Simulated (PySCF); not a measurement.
# One shape, several levels: C5H9N (SMILES [C-]#[N+]C(C)(C)C)

Aim: a comparison of 6 runs (BHLYP/6-31G*, M06-L/6-31G*, PBE/6-31G*, PBE0/6-31G*, SVWN5/6-31G*, r2SCAN/6-31G*) of C5H9N. 

The results are computed with PySCF 2.14.0.

### 1 The system as given

C5H9N: 15 atoms, total charge 0, spin state singlet. SMILES: `[C-]#[N+]C(C)(C)C`. Geometry: relaxed at GFN2-xTB.

Bond lengths: C1–N2 1.163 Å, N2–C3 1.411 Å, C3–C4 1.532 Å, C3–C5 1.532 Å, C3–C6 1.532 Å, C4–H7 1.088 Å, C4–H8 1.087 Å, C4–H9 1.088 Å, C5–H10 1.088 Å, C5–H11 1.087 Å, C5–H12 1.088 Å, C6–H13 1.088 Å, C6–H14 1.087 Å, C6–H15 1.088 Å. Some angles: C1–N2–C3 179.8°, N2–C3–C4 108.2°, N2–C3–C5 108.2°, N2–C3–C6 108.1°, C4–C3–C5 110.7°, C4–C3–C6 110.7°, C5–C3–C6 110.7°, C3–C4–H7 110.4°, C3–C4–H8 109.9°, C3–C4–H9 110.4°.

### 2 The energy at BHLYP/6-31G(d) (spherical functions) (run 1)

File input.py:

```python
from pyscf import gto, dft

system = gto.M(
    atom='''
C        2.152810      -0.392780       1.682650
N        1.244660      -0.227070       0.975980
C        0.145560      -0.026780       0.114180
C       -0.966900      -0.995390       0.526610
C        0.604410      -0.306530      -1.319980
C       -0.317390       1.425940       0.261850
H       -0.622930      -2.024410       0.445250
H       -1.831290      -0.862740      -0.119200
H       -1.266320      -0.812890       1.556410
H        0.958750      -1.331120      -1.412010
H       -0.223090      -0.158520      -2.009140
H        1.415230       0.364290      -1.596310
H       -0.616420       1.626270       1.288650
H       -1.164650       1.612930      -0.393070
H        0.487580       2.108800      -0.001870
''',
    max_memory=1860,
    basis='6-31g*',
    verbose=3,
    spin=0,
)

mf = dft.RKS(system, xc='bhandhlyp')
mf.grids.level = 5
mf.conv_tol = 1e-10
mf.kernel()
if not mf.converged:
    mf = mf.newton().run(mf.mo_coeff, mf.mo_occ)

etot = mf.e_tot
print(f'total energy: {etot:.8f} hartree')
```

On the command line:

```sh
$ OMP_NUM_THREADS=1 python input.py
```

Output:

```text
converged SCF energy = -250.501891087835
total energy: -250.50189109 hartree
```

Run time: 65 s. Hardware: 1 thread of Intel Xeon at 2.50GHz (Skylake/Cascade Lake), shared host; peak memory 0.54 GiB.

### 3 The energy at M06-L/6-31G(d) (spherical functions) (run 2)

File input.py:

```python
from pyscf import gto, dft

mol = gto.Mole()
mol.atom = '''
C      2.152810    -0.392780     1.682650
N      1.244660    -0.227070     0.975980
C      0.145560    -0.026780     0.114180
C     -0.966900    -0.995390     0.526610
C      0.604410    -0.306530    -1.319980
C     -0.317390     1.425940     0.261850
H     -0.622930    -2.024410     0.445250
H     -1.831290    -0.862740    -0.119200
H     -1.266320    -0.812890     1.556410
H      0.958750    -1.331120    -1.412010
H     -0.223090    -0.158520    -2.009140
H      1.415230     0.364290    -1.596310
H     -0.616420     1.626270     1.288650
H     -1.164650     1.612930    -0.393070
H      0.487580     2.108800    -0.001870
'''
mol.basis = '6-31g*'
mol.verbose = 4
mol.spin = 0
mol.max_memory = 1860
mol.build()

mf = dft.RKS(mol)
mf.xc = 'm06-l'
mf.conv_tol = 1e-10
mf.grids.level = 5
mf.kernel()
if not mf.converged:
    mf = mf.newton().run(mf.mo_coeff, mf.mo_occ)

e_final = mf.e_tot
print('Final energy', e_final)
```

On the command line:

```sh
$ OMP_NUM_THREADS=1 python input.py
```

Output:

```text
PySCF version 2.14.0

[... 85 lines left out ...]
converged SCF energy = -250.618760007808
Final energy -250.6187600078078
```

Run time: 1.9 min. Hardware: 1 thread of Intel Xeon at 2.50GHz (Skylake/Cascade Lake), shared host; peak memory 0.59 GiB.

Runs 3 to 5 aren't shown in full; the table further down has their settings and results.

### 4 The energy at r2SCAN/6-31G(d) (spherical functions) (run 6)

File geometry.xyz:

```xyz
15
C5H9N
C      2.152810    -0.392780     1.682650
N      1.244660    -0.227070     0.975980
C      0.145560    -0.026780     0.114180
C     -0.966900    -0.995390     0.526610
C      0.604410    -0.306530    -1.319980
C     -0.317390     1.425940     0.261850
H     -0.622930    -2.024410     0.445250
H     -1.831290    -0.862740    -0.119200
H     -1.266320    -0.812890     1.556410
H      0.958750    -1.331120    -1.412010
H     -0.223090    -0.158520    -2.009140
H      1.415230     0.364290    -1.596310
H     -0.616420     1.626270     1.288650
H     -1.164650     1.612930    -0.393070
H      0.487580     2.108800    -0.001870
```

File run.py:

```python
from pyscf import gto, dft

system = gto.M(
    atom='geometry.xyz',
    basis='6-31g*',
    verbose=3,
    max_memory=1860,
)

mf = dft.RKS(system, xc='r2scan')
mf.conv_tol = 1e-10
mf.grids.level = 5
mf.kernel()
if not mf.converged:
    mf = mf.newton().run(mf.mo_coeff, mf.mo_occ)

e_tot = mf.e_tot
print('Final energy', e_tot)
```

On the command line:

```sh
$ OMP_NUM_THREADS=1 python run.py
```

Output:

```text
converged SCF energy = -250.494721281416
Final energy -250.4947212814157
```

Wall time 1.9 min (1 thread of Intel Xeon at 2.50GHz (Skylake/Cascade Lake), shared host); peak memory 0.59 GiB.

### 5 All runs side by side

```tsv
run	level	energy (Eh)	dipole moment (D)	HOMO energy (eV)	LUMO energy (eV)	wall time
1	BHLYP/6-31G* (spherical functions)	-250.501891	3.64	-9.71	2.83	65 s
2	M06-L/6-31G* (spherical functions)	-250.618760	3.76	-6.84	0.55	1.9 min
3	PBE/6-31G* (spherical functions)	-250.309576	3.85	-6.34	0.40	67 s
4	PBE0/6-31G* (spherical functions)	-250.350358	3.78	-8.09	1.53	67 s
5	SVWN5/6-31G* (spherical functions)	-248.345530	3.91	-6.32	0.20	32 s
6	r2SCAN/6-31G* (spherical functions)	-250.494721	3.85	-6.85	0.59	1.9 min
```

### 6 What came out

```
            quantity          value
 run 6: total energy  -250.49472 Eh
run 6: dipole moment         3.85 D
  run 6: HOMO energy       -6.85 eV
  run 6: LUMO energy        0.59 eV
run 6: HOMO–LUMO gap        7.44 eV
```

The dipole moment (its size) runs from 3.64 D (BHLYP/6-31G*) to 3.91 D (SVWN5/6-31G*). The HOMO–LUMO gap runs from 6.52 eV (SVWN5/6-31G*) to 12.55 eV (BHLYP/6-31G*). Totals of different functionals can't be ranked against each other. All runs together took 7.7 min, the longest 1.9 min.
